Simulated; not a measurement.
## Band gap of Si (P6₃/mmc, No. 194, 4 atoms in the cell; start mp-165; another form than the element's usual one) at several levels of theory

No measured value is used here.

| level (code) | value (eV) | cell (Å³/atom) |
|---|---|---|
| LDA | 0.27 | 19.68 |
| PBEsol | 0.29 | 20.03 |
| HSE06 | 0.95 (indirect) | 20.03 |
| PBE0 | 1.60 (indirect) | 20.03 |
| r²SCAN0 | 1.67 (indirect) | 20.03 |
| G0W0@HSE06 | 1.22 (indirect) | 20.06 |
| G0W0@HSE06+SOC | 1.21 | 20.06 |
| G0W0@PBEsol | 0.95 (indirect) | 20.05 |
| G0W0@PBEsol+SOC | 0.93 | 20.05 |

Computed values are for a static lattice.  LDA, PBEsol: the gap is read on the k mesh or supercell of the run alone and can be too large. LDA, PBEsol: the relaxation could not lower the start's symmetry, so the cell can be a saddle point above a distorted one. G0W0@HSE06, G0W0@HSE06+SOC: GW on a hybrid start was not checked against another program. G0W0@HSE06+SOC, G0W0@PBEsol+SOC: spin–orbit coupling enters as the shift of the gap found with a semilocal functional. Values are at the PBEsol cell; LDA at the level's own equilibrium cell; PBEsol at the level's own relaxed cell. Cutoffs and k meshes differ between the levels. The program's density-functional and Hartree–Fock values are scalar-relativistic unless marked +SOC, with PAW data made under PBE.

A start named mp-… is a Materials Project structure, which need not be a measured phase.

The program is a code for electronic structure.
